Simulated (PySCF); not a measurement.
Simulated 1H ENDOR lines of a doublet radical (isotropic, first order, 335.5 mT).

Class means under 0.5 MHz are left out. Line positions in MHz: 13.42, 19.38, 41.99, 47.95.

What is the proton Larmor frequency at this field?

νH = 5.58569 × 7.62259 MHz/T × 0.3355 T = 14.28 MHz.

Pair the lines and read off the couplings.

For S = 1/2 in fast tumbling each set of equivalent nuclei gives two lines, ν± = |νn ± a/2| to first order, with νn = g_N μN B/h and μN/h = 7.62259 MHz/T. A pair with |a| < 2νn is centred on νn and split by |a|; one with |a| > 2νn is centred on |a|/2 and split by 2νn.

```tsv
lower line	upper line	centred on	|a| (MHz)
19.38	47.95	|a|/2	67.33
13.42	41.99	|a|/2	55.41
```

C3H4N (doublet state).
Structure used (GFN2-xTB), in Å, numbered top down from 1:
```
atom  x, y, z in Å
C1    -0.944   -0.185    0.058
C2     0.351    0.501   -0.131
C3     1.548   -0.135    0.004
N4     2.567   -0.681    0.121
H5    -0.806   -1.232    0.315
H6    -1.545   -0.114   -0.853
H7    -1.518    0.306    0.849
H8     0.356    1.550   -0.387
```

Identity: `C[CH]C#N` [radical].

This is the radical. Which protons give which coupling, and how does each split the EPR lines?

67.3 MHz (computed sign +): H5/H6/H7, β, 2 bonds from C2, a 1:3:3:1 quartet of 2.402 mT; 55.4 MHz (computed sign −): H8, α, 1 bond from C2, a 1:1 doublet of 1.976 mT. To first order the positions of ENDOR lines don't depend on how many nuclei share a coupling.

Computed with PySCF 2.14.0, UKS B3LYP, pcH-1 on C H N, non-relativistic, mean-field spin-orbit, GIAO. Isolated species at its GFN2-xTB geometry, gas phase. A GFN2-xTB geometry isn't a minimum of the functional, and hyperfine couplings can be far from their values at a DFT geometry. The SCF solution wasn't tested for stability.

Nuclei that the bonding pattern makes equivalent are averaged, as if the motion that swaps them (rotation, inversion, ring flip) were fast. The three 1H nuclei of mean +67.3 MHz run from 2.1 to 100.3 MHz in the frozen geometry.

Timing: the PySCF run behind this (8 atoms in its input) took 15 s of wall time on one thread (processor not recorded).
